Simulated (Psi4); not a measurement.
**wB97X-V/def2-SVP run of C3H8O2 (2-methoxyethanol)**

Aim: the energy change on altering one bond length of C3H8O2 (2-methoxyethanol) at wB97X-V/def2-SVP, from 2 runs. 

The results are computed with Psi4 1.11.

1 further run of the same task is left out (set aside as unsound or not needed).

### 1 The structure to begin with

The species is C3H8O2 (13 atoms), meant as a singlet with charge 0. As SMILES, `COCCO`. The coordinates come from a PBE0-D4/def2-TZVP relaxation. This is a higher conformer, about 14 kJ/mol above the lowest found by a separate search.

Bond lengths: C1–O2 1.400 Å, O2–C3 1.400 Å, C3–C4 1.514 Å, C4–O5 1.410 Å, C1–H6 1.090 Å, C1–H7 1.099 Å, C1–H8 1.099 Å, C3–H9 1.104 Å, C3–H10 1.100 Å, C4–H11 1.097 Å, C4–H12 1.092 Å, O5–H13 0.960 Å. Some angles: C1–O2–C3 112.6°, O2–C3–C4 108.4°, C3–C4–O5 111.7°, O2–C1–H6 107.6°, O2–C1–H7 111.5°, O2–C1–H8 111.5°, O2–C3–H9 110.5°, O2–C3–H10 111.2°, C4–C3–H9 109.9°, C4–C3–H10 109.6°.

### 2 The energy at wB97X-V/def2-SVP

The input, input.dat:

```
memory 1.6 GB

molecule {
  0 1
  C      1.500200     1.121600     0.970800
  O      0.162300     0.848100     0.662000
  C      0.024000    -0.208700    -0.245700
  C     -1.449900    -0.403900    -0.532700
  O     -1.668200    -1.449700    -1.452500
  H      1.513200     1.951300     1.677800
  H      1.992500     0.253600     1.431600
  H      2.070300     1.406800     0.075800
  H      0.451300    -1.136400     0.173800
  H      0.558800     0.001400    -1.184200
  H     -1.986600    -0.567200     0.410500
  H     -1.854700     0.501700    -0.988300
  H     -1.427800    -2.279900    -1.033700
  units angstrom
  symmetry c1
  no_reorient
  no_com
}

set globals {
  puream               true
  e_convergence        1e-09
  d_convergence        1e-08
  scf_type             pk
  dft_radial_points    99
  dft_spherical_points 590
}

energy("wb97x-v/def2-SVP")
```

Run with:

```
$ psi4 -i input.dat -o output.dat -n 1
```

output.dat:

```text
[...]
  Running in c1 symmetry.
[...]
  Nuclear repulsion =  189.566255657449375
[...]
  Multiplicity = 1
[...]
  Nalpha       = 21
  Nbeta        = 21
[...]
    Number of basis functions: 110
[...]
   @RKS iter   1:  -269.10462218781942   -5.03940e-01   5.23178e-03 DIIS/ADIIS
[...]
   @RKS iter  12:  -269.26490921249871   -3.63798e-12   4.03903e-09 DIIS
[...]
    Orbital Energies [Eh]
    ---------------------
    Doubly Occupied:
       1A    -19.221176     2A    -19.214021     3A    -10.326678
       4A    -10.324295     5A    -10.320978     6A     -1.163548
       7A     -1.136510     8A     -0.878540     9A     -0.788145
      10A     -0.732811    11A     -0.632331    12A     -0.606191
      13A     -0.594074    14A     -0.565307    15A     -0.536095
      16A     -0.506328    17A     -0.486111    18A     -0.433368
      19A     -0.424384    20A     -0.377207    21A     -0.363811
[...]
  @RKS Final Energy:  -269.26490921249871
   => Energetics <=
    Nuclear Repulsion Energy =            189.5662556574493749
    One-Electron Energy =                -741.6823670941813589
    Two-Electron Energy =                 307.8968898521148390
    DFT Exchange-Correlation Energy =     -25.2111791268747041
    Empirical Dispersion Energy =           0.0000000000000000
    VV10 Nonlocal Energy =                  0.1654914989931672
    Total Energy =                       -269.2649092124987078
[...]
 Multipole Moments:
 ------------------------------------------------------------------------------------
     Multipole            Electronic (a.u.)      Nuclear  (a.u.)        Total (a.u.)
 ------------------------------------------------------------------------------------
 L = 1.  Multiply by 2.5417464519 to convert [e a0] to [Debye]
 Dipole X            :         20.0692707          -19.4346994            0.6345714
 Dipole Y            :          2.7545446           -3.0755293           -0.3209847
 Dipole Z            :          9.1122084           -8.7046455            0.4075629
 Magnitude           :                                                    0.8196460
[...]
```

It took 4.4 min on 1 thread of Intel Xeon Platinum 8488C (Sapphire Rapids), shared host; peak memory 0.73 GiB.

### 3 The distorted shape, same level

The input, c3h8o2.json:

```json
{
  "schema_name": "qcschema_input",
  "schema_version": 1,
  "molecule": {
    "schema_name": "qcschema_molecule",
    "schema_version": 2,
    "symbols": ["C", "O", "C", "C", "O", "H", "H", "H", "H", "H", "H", "H", "H"],
    "geometry": [2.96563602, 3.11800275, 2.69215864, 0.43737144, 2.60116266, 2.10861121, 0.04535343, -0.39438584, -0.46430571, -2.73991391, -0.76326038, -1.00665711, -3.15244112, -2.73953596, -2.7448272, 2.99020246, 4.68590852, 4.02819501, 3.8959482, 1.47772048, 3.56294444, 4.04296889, 3.65695264, 1.00085376, 0.8528334, -2.14748477, 0.3284344, 1.05597896, 0.00264562, -2.23781368, -3.75412992, -1.07185266, 0.77573257, -3.50487504, 0.9480756, -1.86761633, -2.69815096, -4.30838659, -1.9534099],
    "molecular_charge": 0,
    "molecular_multiplicity": 1,
    "fix_symmetry": "c1"
  },
  "driver": "energy",
  "model": {
    "method": "wb97x-v",
    "basis": "def2-SVP"
  },
  "keywords": {
    "puream": true,
    "e_convergence": 1e-09,
    "d_convergence": 1e-08,
    "scf_type": "pk",
    "dft_radial_points": 99,
    "dft_spherical_points": 590
  }
}
```

Run with:

```
$ psi4 --qcschema c3h8o2.json -n 1 --memory 1600MB
```

stdout:

```text
[...]
  Running in c1 symmetry.
[...]
  Nuclear repulsion =  173.488853217172931
[...]
  Multiplicity = 1
[...]
  Nalpha       = 21
  Nbeta        = 21
[...]
    Number of basis functions: 110
[...]
   @RKS iter   1:  -268.98407726114431   -1.07015e+00   5.40195e-03 ADIIS/DIIS
[...]
   @RKS iter  13:  -269.15508016697288   -6.30962e-12   8.36365e-09 DIIS
[...]
    Orbital Energies [Eh]
    ---------------------
    Doubly Occupied:
       1A    -19.235729     2A    -19.210990     3A    -10.363769
       4A    -10.340921     5A    -10.307209     6A     -1.157931
       7A     -1.066209     8A     -0.883540     9A     -0.757308
      10A     -0.747228    11A     -0.638786    12A     -0.583570
      13A     -0.554135    14A     -0.533554    15A     -0.529825
      16A     -0.510523    17A     -0.493309    18A     -0.446755
      19A     -0.403615    20A     -0.363774    21A     -0.342417
[...]
  @RKS Final Energy:  -269.15508016697288
   => Energetics <=
    Nuclear Repulsion Energy =            173.4888532171729310
    One-Electron Energy =                -709.7207217683264844
    Two-Electron Energy =                 291.9740539751215351
    DFT Exchange-Correlation Energy =     -25.0646471569727645
    Empirical Dispersion Energy =           0.0000000000000000
    VV10 Nonlocal Energy =                  0.1673815660319009
    Total Energy =                       -269.1550801669728230
[...]
 Multipole Moments:
 ------------------------------------------------------------------------------------
     Multipole            Electronic (a.u.)      Nuclear  (a.u.)        Total (a.u.)
 ------------------------------------------------------------------------------------
 L = 1.  Multiply by 2.5417464519 to convert [e a0] to [Debye]
 Dipole X            :         -2.9172872            3.3696499            0.4523627
 Dipole Y            :         -1.1501040            0.3244288           -0.8256751
 Dipole Z            :         -1.3940686            1.3772871           -0.0167816
 Magnitude           :                                                    0.9416226
[...]
```

The result, in JSON:

```text
{
 "driver": "energy",
 "model": {
  "method": "wb97x-v",
  "basis": "def2-SVP"
 },
 "success": true,
 "return_result": -269.1550801669729,
 "properties": {
  "calcinfo_nbasis": 110,
  "calcinfo_nmo": 110,
  "calcinfo_nalpha": 21,
  "calcinfo_nbeta": 21,
  "calcinfo_natom": 13,
  "nuclear_repulsion_energy": 173.48885321717293,
  "return_energy": -269.1550801669729,
  "scf_one_electron_energy": -709.7207217683265,
  "scf_two_electron_energy": 291.97405397512154,
  "scf_vv10_energy": 0.16738156603190085,
  "scf_xc_energy": -25.064647156972764,
  "scf_dipole_moment": [0.4523626696582963, -0.8256751496334558, -0.016781576963041944],
  "scf_total_energy": -269.1550801669729,
  "scf_iterations": 13
 }
}
```

Run time: 4.7 min. Hardware: 1 thread of Intel Xeon Platinum 8488C (Sapphire Rapids), shared host; peak memory 0.73 GiB.

### 4 Outcome

At wB97X-V/def2-SVP:

```
                                                         quantity          value
                                        first shape: total energy  -269.26491 Eh
                                       first shape: dipole moment         2.08 D
                                         first shape: HOMO energy       -9.90 eV
                                         first shape: LUMO energy        3.75 eV
                                       first shape: HOMO–LUMO gap       13.65 eV
                                    distorted shape: total energy  -269.15508 Eh
                                   distorted shape: dipole moment         2.39 D
                                     distorted shape: HOMO energy       -9.32 eV
                                     distorted shape: LUMO energy        0.30 eV
                                   distorted shape: HOMO–LUMO gap        9.62 eV
energy change with the O2–C3 bond stretched from 1.400 to 2.100 Å       2.989 eV
```

What this shows: With the O2–C3 bond stretched from 1.400 to 2.100 Å the energy rises by 2.99 eV (69 kcal/mol). The first shape isn't relaxed at this level, so the change isn't measured from a minimum.
